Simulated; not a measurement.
For HgI (I4/mmm, No. 139), LDA (PAW) gives:

- equilibrium lattice constant a = 4.698 Å
- lattice parameter c = 11.570 Å
- cohesive energy = 1.65 eV/atom

What does PBE-D3(BJ) (plane waves, PAW) give for the same quantities?


- lattice constant a: 4.865 Å (rises by 3.6 %)
- lattice parameter c: 11.777 Å (grows by 1.8 %)
- cohesive energy: 1.32 eV/atom (falls by 0.33 eV/atom)

Changes are worked out from the printed values.

Unless a cell is named, each level is at its own relaxed cell (LDA 31.92, PBE-D3(BJ) 34.84 Å³/atom).

Levels without +SOC leave out spin–orbit coupling, which shifts energies and cells of such heavy elements.

The program's density-functional and Hartree–Fock values are scalar-relativistic unless marked +SOC, with PAW data made under PBE.
